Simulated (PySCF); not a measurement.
Unrelated species, one level of theory. Computed with PySCF 2.14.0, density-fitted response routines, TDDFT CAM-B3LYP/def2-SVPD, vertical, gas phase, core orbitals frozen in the response. Geometries: PBE0-D3(BJ)/def2-SVP; one conformer of each isolated species. Triplets are in the Tamm–Dancoff approximation. Relativistic effects are left out although some hold elements past zinc.

Question: Rank by computed HOMO energy, lowest first.
A. `C[C@H]1C[CH2][AlH][CH2]1`
B. `[SiH3][SiH2]N([SiH3])[SiH3]`
C. `O=[N+]([O-])C1=CC=CC=C1Br`
D. `C#C[C@H](C(=C)C)C(N)=S`
E. `F[B-]1(F)n2cccc2N=C2C=CC=[N+]21`
F. `[CH3][Al]1[CH2]CC[CH2]1`
G. `C=[P@]1(P)CC=C(C)C1`
H. `C=C[CH2][AlH][CH2]C`

Answer: C (-8.92 eV), B (-8.55 eV), A (-8.36 eV), F (-8.13 eV), H (-7.97 eV), E (-7.66 eV), D (-7.54 eV), G (-6.26 eV).

```json
{"SMILES": "O=[N+]([O-])c1ccccc1Br", "HOMO (eV)": "-8.92", "T1 (eV)": "–", "first f ≥ 0.01 (nm)": "309", "LUMO (eV)": "-1.54", "α (au)": "106.1", "f (S1)": "0.013", "S1 mainly": "H-1→L (45%)"}
{"SMILES": "[SiH3][SiH2]N([SiH3])[SiH3]", "HOMO (eV)": "-8.55", "T1 (eV)": "5.35", "first f ≥ 0.01 (nm)": "184", "LUMO (eV)": "0.46", "α (au)": "118.0", "f (S1)": "0.005", "S1 mainly": "H→L (95%)"}
{"SMILES": "C[C@H]1C[CH2][AlH][CH2]1", "HOMO (eV)": "-8.36", "T1 (eV)": "4.48", "first f ≥ 0.01 (nm)": "195", "LUMO (eV)": "-0.06", "α (au)": "85.5", "f (S1)": "0.000", "S1 mainly": "H→L (97%)"}
{"SMILES": "[CH3][Al]1[CH2]CC[CH2]1", "HOMO (eV)": "-8.13", "T1 (eV)": "4.70", "first f ≥ 0.01 (nm)": "210", "LUMO (eV)": "0.42", "α (au)": "84.1", "f (S1)": "0.000", "S1 mainly": "H→L+1 (70%)"}
{"SMILES": "C=C[CH2][AlH][CH2]C", "HOMO (eV)": "-7.97", "T1 (eV)": "3.68", "first f ≥ 0.01 (nm)": "235", "LUMO (eV)": "0.36", "α (au)": "89.5", "f (S1)": "0.130", "S1 mainly": "H→L (95%)"}
{"SMILES": "F[B-]1(F)n2cccc2N=C2C=CC=[N+]21", "HOMO (eV)": "-7.66", "T1 (eV)": "1.13", "first f ≥ 0.01 (nm)": "437", "LUMO (eV)": "-2.82", "α (au)": "158.1", "f (S1)": "0.466", "S1 mainly": "H→L (92%)"}
{"SMILES": "C#C[C@H](C(=C)C)C(N)=S", "HOMO (eV)": "-7.54", "T1 (eV)": "–", "first f ≥ 0.01 (nm)": "246", "LUMO (eV)": "-0.19", "α (au)": "112.6", "f (S1)": "0.001", "S1 mainly": "H→L (94%)"}
{"SMILES": "C=[P@]1(P)CC=C(C)C1", "HOMO (eV)": "-6.26", "T1 (eV)": "3.74", "first f ≥ 0.01 (nm)": "305", "LUMO (eV)": "0.84", "α (au)": "125.5", "f (S1)": "0.026", "S1 mainly": "H→L (82%)"}
```

H and L stand for HOMO and LUMO; a dash means that no computed state gives the value.

- `O=[N+]([O-])c1ccccc1Br`: Löwdin shares by element: HOMO carbon 40% or more, bromine 38% (atoms not listed hold the other 22%); LUMO oxygen 39%, nitrogen 24%, carbon 8% or more (atoms not listed hold the other 29%).
- `[SiH3][SiH2]N([SiH3])[SiH3]`: Löwdin shares by element: HOMO nitrogen 38%, silicon 33% or more (atoms not listed hold the other 29%); LUMO silicon 53% (atoms not listed hold the other 47%).
- `C[C@H]1C[CH2][AlH][CH2]1`: Löwdin shares by element: HOMO carbon 57% or more, aluminium 19% (atoms not listed hold the other 24%); LUMO aluminium 59%, carbon 18% or more, hydrogen 12% or more.
- `[CH3][Al]1[CH2]CC[CH2]1`: Löwdin shares by element: HOMO carbon 58% or more, aluminium 18% (atoms not listed hold the other 24%); LUMO aluminium 61%, carbon 12% or more, hydrogen 4% or more (atoms not listed hold the other 22%).
- `C=C[CH2][AlH][CH2]C`: Löwdin shares by element: HOMO carbon 70% or more, aluminium 13% (atoms not listed hold the other 16%); LUMO carbon 63% or more, aluminium 13% (atoms not listed hold the other 24%).
- `F[B-]1(F)n2cccc2N=C2C=CC=[N+]21`: Löwdin shares by element: HOMO carbon 56% or more (atoms not listed hold the other 44%); LUMO carbon 33% or more, nitrogen 20% or more (atoms not listed hold the other 46%).
- `C#C[C@H](C(=C)C)C(N)=S`: S1 has the pattern of n→π* at C=S.
- `C=[P@]1(P)CC=C(C)C1`: Löwdin shares by element: HOMO carbon 58% or more, phosphorus 17% or more, hydrogen 7% or more (atoms not listed hold the other 18%); LUMO phosphorus 47%, hydrogen 6% or more, carbon 6% or more (atoms not listed hold the other 42%).

Cost: 8 timed runs behind this (TDDFT CAM-B3LYP/def2-SVPD; inputs of 14 to 20 atoms) needed 56 s to 8.3 min of wall time each (median 4 min), on 1 to 2 threads of various AMD EPYC, Arm Neoverse and Intel Xeon processors (where recorded). Some hosts were shared with other jobs.
